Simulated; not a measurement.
Input file:

```yaml
crystal:
  periodic: [false, false, false]
  atoms:
    - {symbol: Si, position_ang: [0.000000, 0.000000, 0.000000]}
    - {symbol: O, position_ang: [0.000000, 0.000000, 3.259000]}
basis:
  gaussian: {orbitals: 6-31G, point_charges: [{charge: -0.50, position_ang: [3.814, 0.824, -0.314]}]}
magnetization: {spin_polarized: true, initial_magnetization: 0}
hamiltonian: {xc: {name: r2SCAN}}
correlation: {method: ccsdt_q_b, electrons: all, diis_vectors: 1}
accuracy: high
output: {forces: true}
```

```sh
$ dft run in.yaml --threads 1 --pin off --events-out ev --progress --plain --max-ram 2393MiB
```

Log:

```
378 factors; integrals over basis functions are off by at most 3.0e-9 eV
mean field evaluation 1: about -9882.2498 eV, gradient 6.2e1 eV
mean field evaluation 2: about -9882.2496 eV, gradient 6.2e1 eV
mean field evaluation 4: about -9819.5466 eV, gradient 1.2e2 eV
mean field evaluation 8: about -9912.9873 eV, gradient 2.2e0 eV
mean field evaluation 16: about -9914.7237 eV, gradient 1.8e0 eV
mean field evaluation 32: about -9458.7971 eV, gradient 6.5e1 eV
mean field evaluation 64: about -9914.8781 eV, gradient 1.2e0 eV
mean field evaluation 96: about -9914.9178 eV, gradient 2.3e-2 eV
mean field evaluation 128: about -9913.9666 eV, gradient 2.8e0 eV
mean field evaluation 160: about -9914.8876 eV, gradient 2.4e-1 eV
mean field -9914.91769614 eV, -364.3665047605 hartree, gradient 1.4e-8 eV, S^2 1.631030; 11 other end points of the search recorded, 0 dependent functions left out
reference -9893.16294085 eV, -363.5670322496 hartree; 11, 11 occupied and 11, 11 virtual orbitals, 378 factors
Error: the run needs more than the 2.33 GiB of memory given, because the steps of its equations don't fit beside its arrays
refused for memory
```

The run gave no result to rely on (out of memory).

Ran on 1 thread of Arm Neoverse V2, shared host: 49 s wall, 0.86 GiB peak host memory.
